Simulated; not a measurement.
The molecule LiH, closed-shell singlet (the spin of the measured ground state).

D_e counts from the fitted minimum to each atom's lowest state at the same level, without counterpoise. The singlet is restricted.

Correlated levels freeze the inner cores; with def2 sets outer-core shells near the valence are correlated too. CBS: X⁻³ extrapolation of the correlation energy, Hartree–Fock from the larger set.

Programs: an electronic-structure code with Gaussian orbitals.

```tsv
level	bond energy D_e (kcal/mol)
PBE0/def2-TZVPP	52.18
BHLYP/def2-TZVPP	56.46
CAM-B3LYP/def2-TZVPP	58.60
wB97X-V/def2-TZVPP	56.92
wB97M-V/def2-TZVPP	(withheld)
CCSD(T)/aug-cc-pVTZ	56.88
CCSD(T)/def2-TZVPP	55.58
CCSD(T)/aug-cc-pV5Z	57.55
CCSD(T)/CBS(aug-cc-pVQZ, aug-cc-pV5Z)	57.67
```

Question: Some entries are withheld; supply them.

Answer: 
- wB97M-V/def2-TZVPP, bond energy D_e (kcal/mol): 60.30
